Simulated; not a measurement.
in.yaml

```yaml
crystal:
  periodic: [false, false, false]
  atoms:
    - {symbol: B, position_ang: [0.002337, -0.267146, 1.194692]}
    - {symbol: Ga, position_ang: [0.001504, 0.157667, -0.673401]}
    - {symbol: Cl, position_ang: [0.049468, 0.029731, -2.817207]}
    - {symbol: H, position_ang: [-0.053309, 0.079748, 2.295915]}
basis:
  gaussian: {orbitals: STO-3G}
magnetization: {spin_polarized: false, initial_magnetization: 2}
correlation: {method: fic_mrcisd_q_relaxed, electrons: all, active_space: {window: {electrons: 6, orbitals: 7}}}
```

```sh
$ dft run in.yaml --threads 1 --pin off --events-out ev --progress --plain --max-ram 2393MiB
```

Log:

```
350 factors; integrals over basis functions are off by at most 2.0e-4 eV
mean field evaluation 1: about -64771.1399 eV, gradient 1.6e1 eV
mean field evaluation 2: about -64771.1574 eV, gradient 1.6e1 eV
mean field evaluation 4: about -64772.9794 eV, gradient 2.0e0 eV
mean field evaluation 8: about -64773.0529 eV, gradient 2.0e-1 eV
mean field evaluation 16: about -64773.0719 eV, gradient 5.7e-6 eV
mean field evaluation 32: about -64772.6409 eV, gradient 2.9e0 eV
mean field evaluation 64: about -64774.4165 eV, gradient 8.5e-2 eV
mean field evaluation 96: about -64774.4154 eV, gradient 1.7e-2 eV
mean field evaluation 128: about -64773.9215 eV, gradient 6.8e0 eV
mean field evaluation 160: about -64774.4198 eV, gradient 3.3e-3 eV
...
mean field -64774.41992782 eV, -2380.4160266687 hartree, gradient 2.3e-6 eV, S^2 2.000000; 19 other end points of the search recorded, 0 dependent functions left out
reference -64774.41992782 eV, -2380.4160266687 hartree; 28, 26 occupied and 5, 7 virtual orbitals, 350 factors
state -64776.60931996 eV, -2380.4964853458 hartree
...
contracted CI cycle  14: correlation -1.27056311 eV, -0.0466923331 hartree, residual 3.00e-2 eV
contracted CI cycle  15: correlation -1.27058614 eV, -0.0466931793 hartree, residual 2.09e-2 eV
contracted CI cycle  16: correlation -1.27059718 eV, -0.0466935850 hartree, residual 1.65e-2 eV
contracted CI cycle  17: correlation -1.27060533 eV, -0.0466938847 hartree, residual 1.41e-2 eV
contracted CI cycle  18: correlation -1.27061138 eV, -0.0466941068 hartree, residual 1.27e-2 eV
contracted CI cycle  19: correlation -1.27061667 eV, -0.0466943014 hartree, residual 1.03e-2 eV
contracted CI cycle  20: correlation -1.27061996 eV, -0.0466944222 hartree, residual 7.99e-3 eV
contracted CI cycle  21: correlation -1.27062198 eV, -0.0466944965 hartree, residual 6.29e-3 eV
contracted CI cycle  22: correlation -1.27062320 eV, -0.0466945414 hartree, residual 4.81e-3 eV
contracted CI cycle  23: correlation -1.27062392 eV, -0.0466945677 hartree, residual 3.67e-3 eV
state -64776.60931996 eV, -2380.4964853458 hartree; corrected -64777.93798738 eV, -2380.5453129728 hartree
Total energy: -64777.93798738 eV, -2380.5453129728 hartree
```

Ran on 1 thread of Arm Neoverse V1, shared host: 13 s wall, 0.18 GiB peak host memory.
